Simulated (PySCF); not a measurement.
# isobutyraldehyde (CC(C)C=O, C₄H₈O)

Cartesian coordinates in Å; atom numbers follow the order of the lines, from 1:
```xyz
13

C     1.3621   -0.4280    0.0811
C     0.0418    0.2136   -0.3342
C    -1.1348   -0.7252   -0.0852
C    -0.1639    1.4755    0.4577
O    -0.2809    2.5779    0.0002
H     1.5147   -1.3642   -0.4596
H     1.3662   -0.6591    1.1502
H     2.2094    0.2280   -0.1278
H     0.0776    0.4985   -1.3886
H    -0.9886   -1.6653   -0.6208
H    -2.0763   -0.2851   -0.4196
H    -1.2286   -0.9616    0.9787
H    -0.2047    1.3143    1.5609
```

Method: quadratic response CAM-B3LYP/def2-TZVPD first hyperpolarisability, Taylor convention, gas phase in PySCF. Geometry: PBE0-D3(BJ)/def2-TZVP.

Question: Give the tensor of the static β(0;0,0) in the axes of these coordinates.

Answer: In au, Taylor convention; rows are the first index (the induced dipole):
|  | xx | yy | zz | xy | xz | yz |
| --- | --- | --- | --- | --- | --- | --- |
| x | -3.6 | -2.0 | +0.4 | +10.6 | -3.4 | -0.2 |
| y | +10.6 | +38.9 | +22.5 | -2.0 | -0.2 | -7.9 |
| z | -3.4 | -7.9 | -61.5 | -0.2 | +0.4 | +22.5 |

Norm of βᵢ = ⅓ Σⱼ (βᵢⱼⱼ + βⱼᵢⱼ + βⱼⱼᵢ): 102.6 au, hyper-Rayleigh value 38.8 au.

Timing: the PySCF run behind this (13 atoms in its input) needed 17 s (wall time) on one thread of AMD EPYC 9R45, with a peak memory of 0.9 GiB. The host was shared with other jobs.
